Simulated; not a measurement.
Zinc-blende AlN (metastable phase), relaxed (plane waves) with several semilocal functionals. Each gives its own volume and its own bulk modulus:

```json
[
 {"level": "PBEsol-D3(BJ)", "V0 (Å³/atom)": "10.305", "bulk modulus B0 (GPa)": "207.1", "ln V0": "2.3326", "ln B0": "5.3332"},
 {"level": "PBE-D4", "V0 (Å³/atom)": "10.426", "bulk modulus B0 (GPa)": "201.4", "ln V0": "2.3443", "ln B0": "5.3053"},
 {"level": "PBE", "V0 (Å³/atom)": "10.671", "bulk modulus B0 (GPa)": "192.8", "ln V0": "2.3675", "ln B0": "5.2617"},
 {"level": "revPBE", "V0 (Å³/atom)": "10.821", "bulk modulus B0 (GPa)": "186.9", "ln V0": "2.3815", "ln B0": "5.2306"},
 {"level": "BLYP", "V0 (Å³/atom)": "10.830", "bulk modulus B0 (GPa)": "185.2", "ln V0": "2.3823", "ln B0": "5.2214"},
 {"level": "RPBE", "V0 (Å³/atom)": "10.869", "bulk modulus B0 (GPa)": "185.1", "ln V0": "2.3859", "ln B0": "5.2209"}
]
```

Problem. Fit a straight line to ln B0 against ln V0. What does it predict for r²SCAN+rVV10, whose volume is 10.393 Å³/atom?

Solution. With x = ln V0 and y = ln B0: means 2.36568 and 5.26218; Σ(Δx Δy) = -0.005284, Σ(Δx²) = 0.002490, so the slope is -2.12. At x = 2.3411 the line gives y = 5.26218 + (-2.12) × (2.3411 − 2.36568) = 5.3143, or 203.2 GPa. The run with r²SCAN+rVV10 gives 212.2 GPa, +4.4 % from the line. The rows used scatter about it by up to 0.6 %, while the largest value lies 12 % above the smallest. For comparison, PBE's own equation of state has B′ = 3.9, the slope −d ln B/d ln V at a fixed functional; the two needn't agree, since functionals also differ at one volume.

The program's density-functional and Hartree–Fock values are scalar-relativistic unless marked +SOC, with PAW data made under PBE.

The program is a code for electronic structure.
